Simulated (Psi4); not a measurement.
# OF2 (oxygen difluoride) at CCSD/cc-pVTZ (sweep point 9)

What is the vertical ionisation energy of OF2 (oxygen difluoride) at CCSD/cc-pVTZ (sweep point 9)? 

The results are computed with Psi4 1.11.

**1. The structure to begin with**

The species is OF2 (3 atoms), meant as a singlet with charge 0. SMILES: `FOF`. The shape is that of a GFN2-xTB optimisation.

Bond lengths: F1–O2 1.366 Å, O2–F3 1.366 Å. Angles: F1–O2–F3 106.0°.

**2. The energy at CCSD/cc-pVTZ (sweep point 9)**

run.py reads:

```python
import psi4

psi4.set_memory('1600 MB')
psi4.set_num_threads(1)
psi4.set_output_file('f2o.out', False)

geom = psi4.geometry("""
0 1
F      0.956190    -0.330530     0.490900
O      0.000730     0.544900     0.060070
F     -0.956920    -0.214370    -0.550970
symmetry c1
""")

psi4.set_options({
    'basis': 'cc-pVTZ',
    'puream': True,
    'scf_type': 'pk',
    'num_frozen_docc': 3,
})

e_tot, wfn = psi4.energy("ccsd", return_wfn=True)
print(f'ccsd energy: {e_tot:.10f} Eh')
```

Launch:

```
$ python run.py
```

f2o.out (excerpt; [...] marks lines left out):

```text
[...]
  Running in c1 symmetry.
[...]
  Nuclear repulsion =   75.433387251189458
[...]
  Multiplicity = 1
[...]
  Nalpha       = 13
  Nbeta        = 13
[...]
    Number of basis functions: 90
[...]
   @RHF iter   1:  -273.48601065757146   -6.69738e-01   5.24393e-03 ADIIS/DIIS
[...]
   @RHF iter  12:  -273.56361759347232   -1.76215e-12   7.51784e-09 DIIS
[...]
    Orbital Energies [Eh]
    ---------------------
    Doubly Occupied:
       1A    -26.398390     2A    -26.398255     3A    -20.811560
       4A     -1.776357     5A     -1.646817     6A     -1.273004
       7A     -0.830428     8A     -0.816386     9A     -0.811883
      10A     -0.724718    11A     -0.681587    12A     -0.648296
      13A     -0.565792
[...]
  @RHF Final Energy:  -273.56361759347232
   => Energetics <=
    Nuclear Repulsion Energy =             75.4333872511894583
    One-Electron Energy =                -531.2270638235522711
    Two-Electron Energy =                 182.2300589788904688
    Total Energy =                       -273.5636175934723724
[...]
 Multipole Moments:
 ------------------------------------------------------------------------------------
     Multipole            Electronic (a.u.)      Nuclear  (a.u.)        Total (a.u.)
 ------------------------------------------------------------------------------------
 L = 1.  Multiply by 2.5417464519 to convert [e a0] to [Debye]
 Dipole X            :         -0.0173463            0.0249991            0.0076528
 Dipole Y            :         -0.3345427            0.4617161            0.1271734
 Dipole Z            :         -0.0000000            0.0000000           -0.0000000
 Magnitude           :                                                    0.1274035
[...]
      * MP2 total energy                      = -274.315241396664305
[...]
      * CCSD total energy                     = -274.318646712121790
```

On the terminal:

```text
ccsd energy: -274.3186467121 Eh
```

Run time: 26 s. Hardware: 1 thread of AMD EPYC 7R43 (Zen 3), shared host; peak memory 0.73 GiB.

**3. The doublet cation at the same level**

run.py reads:

```python
import psi4

psi4.set_memory('1600 MB')
psi4.set_num_threads(1)
psi4.core.set_output_file('psi4.out', False)

molecule = psi4.geometry("""
1 2
F      0.956190    -0.330530     0.490900
O      0.000730     0.544900     0.060070
F     -0.956920    -0.214370    -0.550970
units angstrom
symmetry c1
""")

psi4.set_options(dict(reference='uhf', puream=True, scf_type='pk', num_frozen_docc=3, maxiter=150))

E, wfn = psi4.energy("ccsd/cc-pVTZ", return_wfn=True)
print('E =', round(E, 9))
```

Launch:

```
$ python run.py
```

psi4.out (excerpt; [...] marks lines left out):

```text
[...]
  Running in c1 symmetry.
[...]
  Nuclear repulsion =   75.433387251189458
[...]
  Multiplicity = 2
[...]
  Nalpha       = 13
  Nbeta        = 12
[...]
    Number of basis functions: 90
[...]
   @UHF iter   1:  -272.82481747034313   -8.54442e-03   8.81808e-03 DIIS/ADIIS
[...]
   @UHF iter  22:  -273.10417153265820   -3.06954e-12   8.61122e-09 DIIS
[...]
   @S^2 Observed:                1.007420484E+00
[...]
    Orbital Energies [Eh]
    ---------------------
    Alpha Occupied:
       1A    -26.802102     2A    -26.801806     3A    -21.346242
       4A     -2.215567     5A     -2.012910     6A     -1.742826
       7A     -1.326321     8A     -1.249850     9A     -1.221695
      10A     -1.108788    11A     -1.062509    12A     -1.056993
      13A     -1.043606
    Alpha Virtual:
      14A     -0.224179    15A     -0.187211    16A      0.352946
      17A      0.356435    18A      0.362798    19A      0.541906
      20A      0.592392    21A      0.630562    22A      0.644998
      23A      0.645959    24A      0.691682    25A      0.776606
[...]
  @UHF Final Energy:  -273.10417153265820
   => Energetics <=
    Nuclear Repulsion Energy =             75.4333872511894583
    One-Electron Energy =                -520.6546789888342346
    Two-Electron Energy =                 172.1171202049865769
    Total Energy =                       -273.1041715326581993
  UHF NO Occupations:
  HONO-2 :   11  A 1.9412495
  HONO-1 :   12  A 1.9284114
[...]
 Multipole Moments:
 ------------------------------------------------------------------------------------
     Multipole            Electronic (a.u.)      Nuclear  (a.u.)        Total (a.u.)
 ------------------------------------------------------------------------------------
 L = 1.  Multiply by 2.5417464519 to convert [e a0] to [Debye]
 Dipole X            :         -0.0040719            0.0249991            0.0209273
 Dipole Y            :         -0.0795035            0.4617161            0.3822126
 Dipole Z            :          0.0000000            0.0000000            0.0000000
 Magnitude           :                                                    0.3827851
[...]
      * MP2 total energy                      = -273.787876759489961
[...]
      * CCSD total energy                     = -273.839215536224629
```

On the terminal:

```text
E = -273.839215536
```

Wall time 74 s (1 thread of AMD EPYC 7R43 (Zen 3), shared host); peak memory 0.77 GiB.

**4. What came out**

At CCSD/cc-pVTZ (sweep point 9), 3 core orbitals frozen:

| quantity | value |
| --- | --- |
| singlet OF2: total energy | -274.31865 Eh |
| singlet OF2: HOMO energy (Hartree–Fock orbitals) | -15.40 eV |
| singlet OF2: LUMO energy (Hartree–Fock orbitals) | 4.42 eV |
| singlet OF2: HOMO–LUMO gap (Hartree–Fock orbitals) | 19.82 eV |
| singlet OF2: correlation energy (3 core orbitals frozen) | -755.0 mEh |
| singlet OF2: T1 diagnostic | 0.014 |
| doublet cation: total energy | -273.83922 Eh |
| doublet cation: HOMO energy (Hartree–Fock orbitals) (highest over α and β) | -28.40 eV |
| doublet cation: LUMO energy (Hartree–Fock orbitals) (lowest over α and β) | -9.35 eV |
| doublet cation: correlation energy (3 core orbitals frozen) | -735.0 mEh |
| doublet cation: ⟨S²⟩ of the reference determinant | 1.007 |
| doublet cation: T1 diagnostic | 0.087 |
| vertical ionisation energy (to the doublet cation) | 13.046 eV |

**Reading.** The vertical ionisation energy comes to 13.05 eV (301 kcal/mol). ⟨S²⟩ (doublet cation) is 1.01 where a pure doublet has 0.75: the reference is spin-contaminated. The T1 diagnostic (doublet cation) of 0.087 is above the customary mark for such species, so a single reference may not serve.
